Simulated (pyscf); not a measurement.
Optimised with ωB97X-D3(BJ)/def2-SVP in PySCF.

Question: List the bond dissociation enthalpies at 298 K of HO–HfH(F)–F from ωB97M-D3(BJ)/def2-TZVP, from the weakest bond up.

Answer: H–Hf to [HO–Hf(F)–F]• + H•: 3.41 eV; H–O to [O–HfH(F)–F]• + H•: 5.44 eV; Hf–O to OH• + [F–HfH–F]•: 5.87 eV; F–Hf to [HO–HfH–F]• + F•: 7.02 eV. Ring and multiple bonds, and those that leave no two simple radicals, are not listed. The radicals are drawn with the spin at the cut bond; how far it spreads was not checked. [O–HfH(F)–F]• lies 2.15 eV over its isomer [HO–Hf(F)–F]•, and others may lie lower still (electronic energy, ωB97M-D3(BJ)). Other isomers of [HO–HfH–F]•, [HO–Hf(F)–F]• were not searched in full and may lie lower. Left out: the spin-orbit lowering of F, OH. Open-shell species with a d-block atom are single-reference here; other states, and whether the spin sits on metal or ligand, were not checked. Elements past Kr carry the def2 core potentials, without spin-orbit coupling.
